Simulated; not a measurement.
Computed with an electronic-structure code on PBE0-D4/def2-TZVP structures; ΔE is electronic, products minus reactants. CCSD(T)/CBS adds triple-zeta CCSD(T) − MP2 to the extrapolated MP2 energy (def2 sets, frozen cores). This one scheme is used for every species. DFT in def2-TZVPP. B3LYP here is the variant with VWN-RPA as its local correlation; programs differ in this. Triplets are unrestricted, without spin–orbit coupling. Each species was taken in one conformer, which may not be the lowest.

Consider the formal loss of a carbene: `C=NC(C)O` → `[CH2]` (triplet) + `C=NCO`.

`C=NC(C)O`:

Cartesian coordinates in Å:
```
C -1.146 0.554 -1.510
N -1.002 0.297 -0.288
C 0.133 -0.505 0.114
C 1.099 0.362 0.898
O -0.331 -1.594 0.866
H -1.990 1.162 -1.835
H -0.456 0.194 -2.286
H 0.644 -0.948 -0.754
H 0.583 0.825 1.743
H 1.916 -0.255 1.276
H 1.512 1.155 0.271
H -0.961 -1.244 1.505
```

`[CH2]` (triplet):

Z-matrix (Å, degrees):
```
C
H 1 1.079
H 1 1.079 2 134.9
```

`C=NCO`:

```xyz
9

C    -0.094   -1.344   -0.719
N    -0.572   -0.222   -0.413
C     0.108    0.556    0.593
O     0.294    1.868    0.152
H    -0.600   -1.956   -1.465
H     0.820   -1.753   -0.269
H     1.104    0.164    0.837
H    -0.516    0.520    1.499
H    -0.544    2.165   -0.216
```

| level | ΔE (kcal/mol) |
| --- | --- |
| PBE0-D4 | 108.0 |
| B3LYP-D4 | 106.7 |
| ωB97M-V | 109.6 |
| r2SCAN | 103.3 |
| HF/def2-TZVPP | 73.0 |
| SCS-MP2/def2-TZVPP | 109.5 |
| HF/def2-QZVPP | 73.0 |
| MP2/def2-QZVPP | 111.4 |

(1) What does CCSD(T)/CBS give? (Best estimate.)

Largest T1 diagnostic among the species: 0.012.

Answers

(1) The calculation gave: +109.2 kcal/mol. The listed levels differ from it by -1.2, -2.5, 0.4, -5.9, -36.2, 0.3, -36.2, 2.2 kcal/mol.

In def2-TZVPP, CCSD(T) changes the Hartree–Fock value by +33.4 kcal/mol (the triples alone add +2.9 kcal/mol) and MP2 changes it by +36.7 kcal/mol. The D4 term adds +2.6 kcal/mol with B3LYP and +1.4 kcal/mol with PBE0; it sums over pairs of atoms, weighted by their polarisabilities, and B3LYP, whose exchange is more repulsive, gets the larger term.

CCSD(T)/CBS has its own doubt, a few kJ/mol and more with outer-core shells, so smaller differences from it don't rank the levels.

Wall-clock times of runs on species here (3 to 12 atoms): PBE0-D4/def2-TZVPP single point (3 runs), 0.5 to 2.6 s each on 2 to 4 threads; B97M-V/def2-TZVPP single point (2 runs), 1.1 to 9 s each on 2 threads; CCSD(T)/def2-QZVPP single point, 5.5 s on 2 threads; MP2/def2-QZVPP single point (2 runs), 19 to 21 s each on 2 to 4 threads; PBE0-D4/def2-TZVP relaxation (3 runs), 2.4 to 30 s each on 2 to 4 threads; CCSD(T)/def2-TZVPP single point (3 runs), 1 s to 2.4 min each on 2 to 4 threads. They ran on various AMD EPYC and Arm Neoverse processors. The hosts were shared with other jobs. The program was a development build.
